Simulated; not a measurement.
C3H3F2N can be A, `FCC1=C(F)N1`, or B, `NC=C=C(F)F`.

Isolated molecules relaxed with PBE0-D4/def2-TZVP; ΔE leaves out vibrations. CCSD(T)/CBS is the MP2 limit (def2-TZVPP, def2-QZVPP) plus CCSD(T) − MP2 in def2-TZVPP, frozen cores. Functionals use def2-TZVPP. B3LYP here is the variant with VWN-RPA as its local correlation; programs differ in this. One conformer a species, not always the lowest.

A:

Z-matrix (Å, degrees):
```
C
C 1 1.450
F 1 1.386 2 112.1
H 1 1.093 2 111.1 3 120.1
H 1 1.094 2 108.9 3 -119.7
C 2 1.273 1 163.1 3 71.9
N 2 1.633 1 136.9 3 -61.2
F 6 1.294 2 150.4 1 36.1
H 7 1.025 2 108.9 1 -95.0
```

B:

```xyz
9

N    -1.4373    0.5228   -0.9339
C    -0.0880    0.4018   -0.7493
C     0.5189   -0.1930    0.2523
C     1.1708   -0.7987    1.1830
F     1.4802   -2.0884    1.2078
F     1.6419   -0.2434    2.2919
H    -1.7583    1.2540   -1.5431
H    -2.0341    0.3222   -0.1495
H     0.5060    0.8226   -1.5592
```

Which isomer does CCSD(T)/CBS put lower? Give the gap. (An estimate is asked.)

The program gave: B, by 46.7 kcal/mol.

Give E(B) − E(A) in kcal/mol with CCSD/def2-TZVPP, CCSD(T)/def2-TZVPP, B2PLYP, MP2/def2-TZVPP, HF/def2-TZVPP, ωB97M-V, B3LYP. (Best estimate.)

Computed: CCSD/def2-TZVPP -47.3, CCSD(T)/def2-TZVPP -46.5, B2PLYP -48.9, MP2/def2-TZVPP -45.1, HF/def2-TZVPP -52.2, ωB97M-V -48.4, B3LYP -50.9. None reverses the order clearly.

Largest T1 diagnostic: 0.014.

In def2-TZVPP, CCSD(T) changes the Hartree–Fock value by +5.6 kcal/mol (the triples alone add +0.7 kcal/mol) and MP2 changes it by +7.0 kcal/mol.

Wall times of runs on species here (9 atoms): PBE0-D4/def2-TZVPP single point (2 runs), 2.1 to 2.3 s each; wB97M-V/def2-TZVPP single point (2 runs), 8 to 8.5 s each; MP2/def2-QZVPP single point (2 runs), 16 to 17 s each; PBE0-D4/def2-TZVP relaxation (2 runs), 28 to 41 s each; CCSD(T)/def2-TZVPP single point (2 runs), 2.3 to 2.5 min each. They ran on 4 threads of Arm Neoverse V1 or Arm Neoverse V2. The hosts were shared, so the times are rough. The program was a development build.
